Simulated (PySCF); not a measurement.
Spectrum to structure. Level of theory: TDDFT PBE0/def2-SVPD, vertical, gas phase, core orbitals frozen in the response in PySCF. Geometries: GFN2-xTB, one conformer each.

```
state  E (eV)      f
   S1    5.08  0.031
   S2    6.13  0.020
   S3    6.24  0.207
   S4    6.78  0.016
   S5    6.93  0.053
   S6    7.08  0.024
```

Task: Which candidate is it? All have the formula C4H7NO.
A. `O=CNC1CC1`
B. `CCOCC#N`
C. `C=C(C)NC=O`
D. `C=C/N=C\OC`

Result: D. Its S1, at 5.08 eV, is the lowest among the candidates; the nearest of the others has S1 at 5.35 eV. S1 is HOMO→LUMO (74%), HOMO→LUMO+1 (19%). Löwdin shares by element: HOMO carbon 57% or more, nitrogen 28% (atoms not listed hold the other 15%); LUMO carbon 52% or more, nitrogen 20% (atoms not listed hold the other 28%). At the same level the other candidates give, for their lowest levels:
- `C=C(C)NC=O`: 5.35 eV (f 0.001); 5.87 eV (f 0.435); 5.90 eV (f 0.002); 6.85 eV (f 0.015); 7.02 eV (f 0.096); T1 3.84 eV; HOMO -6.76, LUMO -0.40 eV
- `CCOCC#N`: 6.83 eV (f 0.002); 7.46 eV (f 0.002); 7.60 eV (f 0.013); 7.79 eV (f 0.002); 8.13 eV (f 0.008); T1 6.32 eV; HOMO -8.34, LUMO 0.02 eV
- `O=CNC1CC1`: 5.83 eV (f 0.001); 6.29 eV (f 0.006); 6.78 eV (f 0.145); 7.09 eV (f 0.003); 7.13 eV (f 0.224); T1 5.18 eV; HOMO -7.14, LUMO 0.45 eV

The values belong to the conformer `[CH2:1]=[CH:2]/[N:3]=[CH:4]\[O:5][CH3:6]`: C1–C2–N3–C4 -70°, N3–C4–O5–C6 -2°.
Triplets come from the Tamm–Dancoff approximation.

Run times: 4 timed runs behind this (TDDFT PBE0/def2-SVPD; inputs of 13 atoms) took 16 to 21 s of wall time each, on one thread of Arm Neoverse V1 or Intel Xeon 6975P-C. The hosts were shared, so the times are rough.
